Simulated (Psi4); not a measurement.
# Two attempts at CH2O (SMILES [CH2][O])

Aim: the vertical excitations of CH2O at TDA-LDA0/cc-pV(T+d)Z (save jk yes).

The calculation is run with Psi4 1.11.

### 1 The system as given

CH2O has 4 atoms, charge 0, and is taken as a triplet. As SMILES, `[CH2][O]`. The coordinates come from a GFN2-xTB relaxation.

Bond lengths: C1–O2 1.274 Å, C1–H3 1.103 Å, C1–H4 1.103 Å. Angles: O2–C1–H3 116.8°, O2–C1–H4 116.8°, H3–C1–H4 107.0°.

### 2 The input as first written

File job.py:

```python
import psi4

psi4.set_memory('1600 MB')
psi4.set_num_threads(1)
psi4.set_output_file('run.log', False)

mol = psi4.geometry("""
0 3
C      0.053560    -0.032980    -0.216490
O      0.971140     0.673500     0.315200
H     -0.951980     0.417180    -0.270270
H     -0.072720    -1.057700     0.171560
symmetry c1
no_reorient
no_com
""")

psi4.set_options({
    'basis': 'cc-pV(T+d)Z',
    'reference': 'uks',
    'scf_type': 'pk',
    'save_jk': True,
    'maxiter': 4,
})

from psi4.driver.procrouting.response.scf_response import tdscf_excitations
e_tot, wfn = psi4.energy("LDA0", molecule=mol, return_wfn=True)
states = tdscf_excitations(wfn, states=5, tda=True)
for k, s in enumerate(states, 1):
    print(f"root {k}: {s['EXCITATION ENERGY'] * 27.211386:.4f} eV  f = {s['OSCILLATOR STRENGTH (LEN)']:.4f}  {s['SYMMETRY']}")
print(f'LDA0 energy: {e_tot:.10f} Eh')
for k, v in sorted(psi4.core.scalar_variables().items()):
    print(f'{k:45s} {v:18.10f}')
```

On the command line:

```sh
$ python job.py
```

run.log:

```text
h
    h
    h

    -----------------------------------------------------------------------

    Memory:     1.5 GiB
    Threads:    1
                ecpint, einsums, f̶o̶r̶t̶e̶, gauxc, gcp, g̶d̶m̶a̶, geometric, g̶p̶u̶_̶d̶f̶c̶c̶,
                i̶n̶t̶e̶g̶r̶a̶t̶o̶r̶x̶x̶, i̶p̶i̶, libefp, m̶d̶i̶, m̶p̶2̶d̶, m̶r̶c̶c̶, ooo,
                o̶p̶e̶n̶f̶e̶r̶m̶i̶o̶n̶p̶s̶i̶4̶, pcmsolver, p̶s̶i̶4̶f̶o̶c̶k̶c̶i̶, p̶s̶i̶x̶a̶s̶,
                p̶y̶e̶i̶n̶s̶u̶m̶s̶, r̶e̶s̶p̶, s̶i̶m̶i̶n̶t̶, s̶n̶s̶m̶p̶2̶,
                v̶2̶r̶d̶m̶_̶c̶a̶s̶s̶c̶f̶

   => Loading Basis Set <=

    Name: CC-PV(T+D)Z
    Role: ORBITAL
    Keyword: BASIS

         ---------------------------------------------------------
                                   SCF
                              UKS Reference
                        1 Threads,   1525 MiB Core
         ---------------------------------------------------------

  ==> Geometry <==

    Molecular point group: c1
    Full point group: C1

    Geometry (in Angstrom), charge = 0, multiplicity = 3:

[... 86 lines left out ...]
    Weights Tolerance      =       1.00E-15
[... 11 lines left out ...]
      Integral cutoff                 1.00e-12
      Number of threads:                 1

  Performing in-core PK
  Using 15338972 doubles for integral storage.
  We computed 139656 shell quartets total.
  Whereas there are 139656 unique shell quartets.

  ==> DiskJK: Disk-Based J/K Matrices <==

    J tasked:                  Yes
    K tasked:                  Yes
    wK tasked:                  No
    Memory [MiB]:             1091
    Schwarz Cutoff:          1E-12

  Cached 100.0% of DFT collocation blocks in 0.052 [GiB].

  Minimum eigenvalue in the overlap matrix is 2.1117023564E-03.
  Reciprocal condition number of the overlap matrix is 3.8245041647E-04.
    Using symmetric orthogonalization.

  ==> Pre-Iterations <==

  SCF Guess: Superposition of Atomic Densities via on-the-fly atomic UHF (no occupation information).

   -------------------------
    Irrep   Nso     Nmo
   -------------------------
     A         88      88
   -------------------------
    Total      88      88
   -------------------------

  ==> Iterations <==

                        Total Energy        Delta E     RMS |[F,P]|

   @UKS iter SAD:  -113.12671647700438   -1.13127e+02   0.00000e+00
   @UKS iter   1:  -113.49872059712689   -3.72004e-01   4.82189e-03 ADIIS/DIIS
   @UKS iter   2:  -113.51264743346789   -1.39268e-02   4.54009e-03 ADIIS/DIIS
   @UKS iter   3:  -113.58579256026390   -7.31451e-02   5.53742e-04 ADIIS/DIIS
   @UKS iter   4:  -113.58620062899480   -4.08069e-04   5.17829e-04 ADIIS/DIIS

PsiException: Could not converge SCF iterations in 4 iterations.

  Failed to converge.
```

On the terminal:

```text
Traceback (most recent call last):
  File "job.py", line 27, in <module>
    e_tot, wfn = psi4.energy("LDA0", molecule=mol, return_wfn=True)
psi4.driver.p4util.exceptions.SCFConvergenceError: Could not converge SCF iterations in 4 iterations.
```

Wall time 3.3 s (1 thread of INTEL XEON PLATINUM 8581C at 2.30GHz (Emerald Rapids), shared host); peak memory 0.39 GiB.

### 3 What went wrong

No converged result was reached.

The telling line is `psi4.driver.p4util.exceptions.SCFConvergenceError: Could not converge SCF iterations in 4 iterations.`. What is wrong: the iteration cap is too low for convergence. To mend it: SCF iteration cap at its default in place of 4.

### 4 The mended input

File job.py:

```python
import psi4

psi4.set_memory('1600 MB')
psi4.set_num_threads(1)
psi4.core.set_output_file('run.log', False)

geom = psi4.geometry("""
0 3
C      0.053560    -0.032980    -0.216490
O      0.971140     0.673500     0.315200
H     -0.951980     0.417180    -0.270270
H     -0.072720    -1.057700     0.171560
units angstrom
symmetry c1
no_reorient
no_com
""")

psi4.set_options({
    'basis': 'cc-pV(T+d)Z',
    'reference': 'uks',
    'scf_type': 'pk',
    'save_jk': True,
})

from psi4.driver.procrouting.response.scf_response import tdscf_excitations
E, wfn = psi4.energy("lda0", return_wfn=True)
states = tdscf_excitations(wfn, states=5, tda=True)
for k, s in enumerate(states, 1):
    print(f"root {k}: {s['EXCITATION ENERGY'] * 27.211386:.4f} eV  f = {s['OSCILLATOR STRENGTH (LEN)']:.4f}  {s['SYMMETRY']}")
print(f'total energy {E:.8f} hartree = {E * 27.211386:.5f} eV')
```

On the command line:

```sh
$ python job.py
```

run.log:

```text
=> Loading Basis Set <=

    Name: CC-PV(T+D)Z
    Role: ORBITAL
    Keyword: BASIS

         ---------------------------------------------------------
                                   SCF
                              UKS Reference
                        1 Threads,   1525 MiB Core
         ---------------------------------------------------------

  ==> Geometry <==

    Molecular point group: c1
    Full point group: C1

    Geometry (in Angstrom), charge = 0, multiplicity = 3:

       Center              X                  Y                   Z               Mass
    ------------   -----------------  -----------------  -----------------  -----------------
         C            0.053560000000    -0.032980000000    -0.216490000000    12.000000000000
         O            0.971140000000     0.673500000000     0.315200000000    15.994914619570
         H           -0.951980000000     0.417180000000    -0.270270000000     1.007825032230
         H           -0.072720000000    -1.057700000000     0.171560000000     1.007825032230

  Running in c1 symmetry.

  Rotational constants: A =      7.63776  B =      0.66683  C =      0.64241 [cm^-1]
  Rotational constants: A = 228974.33441  B =  19991.17640  C =  19259.03221 [MHz]
  Nuclear repulsion =   30.166843978305472

[... 123 lines left out ...]
   @UKS iter SAD:  -113.12671647700438   -1.13127e+02   0.00000e+00
[... 3 lines left out ...]
   @UKS iter   4:  -113.58620062899480   -4.08069e-04   5.17829e-04 DIIS/ADIIS
[... 3 lines left out ...]
   @UKS iter   8:  -113.58705978587703   -2.04505e-07   1.24793e-06 DIIS
[... 11 lines left out ...]
   @S^2 Expected:                2.000000000E+00
[... 36 lines left out ...]
    Final Occupation by Irrep:
[... 12 lines left out ...]
    Two-Electron Energy =                  81.5075250024490430
[... 3 lines left out ...]
    Total Energy =                       -113.5870598031760892
[... 33 lines left out ...]
**********                               WARNING                                **********
[... 56 lines left out ...]
Excited State    1 (1 A):   0.08748 au   520.87 nm f = 0.0001
[... 5 lines left out ...]

Excited State    2 (1 A):   0.17761 au   256.53 nm f = 0.0001
Alpha orbitals:
  Sums of squares: Xssq =  5.434075e-03
Beta orbitals:
  Sums of squares: Xssq =  9.945659e-01
      4a (b) ->   8a (b)   -0.103705 ( 1.075%)
      5a (b) ->   8a (b)    0.988991 (97.810%)

Excited State    3 (1 A):   0.19434 au   234.45 nm f = 0.0160
Alpha orbitals:
  Sums of squares: Xssq =  9.809486e-01
      9a (a) ->  10a (a)    0.988057 (97.626%)
Beta orbitals:
  Sums of squares: Xssq =  1.905139e-02
      6a (b) ->   8a (b)   -0.129905 ( 1.688%)

Excited State    4 (1 A):   0.21874 au   208.30 nm f = 0.0278
Alpha orbitals:
  Sums of squares: Xssq =  3.143304e-02
      9a (a) ->  10a (a)   -0.112382 ( 1.263%)
Beta orbitals:
  Sums of squares: Xssq =  9.685670e-01
      6a (b) ->   8a (b)   -0.841829 (70.868%)
      7a (b) ->   9a (b)    0.505747 (25.578%)

Excited State    5 (1 A):   0.24468 au   186.22 nm f = 0.0166
Alpha orbitals:
  Sums of squares: Xssq =  9.898000e-01
      9a (a) ->  11a (a)   -0.991541 (98.315%)
Beta orbitals:
  Sums of squares: Xssq =  1.019999e-02

******************************************************************************************
**********                               WARNING                                **********
**********       The names of excited state variables changed between 1.5       **********
**********     and 1.6. For a quick solution, remove the symmetry specifier     **********
**********   from the variable name. For full details, see 'Notes on Psivars'   **********
**********                        in the documentation.                         **********
******************************************************************************************
```

The script printed:

```text
root 1: 2.3803 eV  f = 0.0001  A
root 2: 4.8330 eV  f = 0.0001  A
root 3: 5.2884 eV  f = 0.0160  A
root 4: 5.9521 eV  f = 0.0278  A
root 5: 6.6581 eV  f = 0.0166  A
total energy -113.58705980 hartree = -3090.86133 eV
```

Run time: 17 s. Hardware: 1 thread of INTEL XEON PLATINUM 8581C at 2.30GHz (Emerald Rapids), shared host; peak memory 0.41 GiB.

The roots found:

```csv
excited state,energy (eV),strength,label
1,2.380,0.0001,A 1
2,4.833,0.0001,A 1
3,5.288,0.0159,A 1
4,5.952,0.0278,A 1
5,6.658,0.0166,A 1
```

### 5 Outcome

At TDA-LDA0/cc-pV(T+d)Z (save jk yes):

```
                                                    quantity          value
                           ground-state or mean-field energy  -113.58706 Eh
                      dipole moment (LDA0 Kohn–Sham density)         1.61 D
HOMO energy (LDA0 Kohn–Sham orbitals) (highest over α and β)       -5.42 eV
 LUMO energy (LDA0 Kohn–Sham orbitals) (lowest over α and β)       -4.35 eV
                                                        ⟨S²⟩          2.006
                                    lowest excitation energy        2.38 eV
```


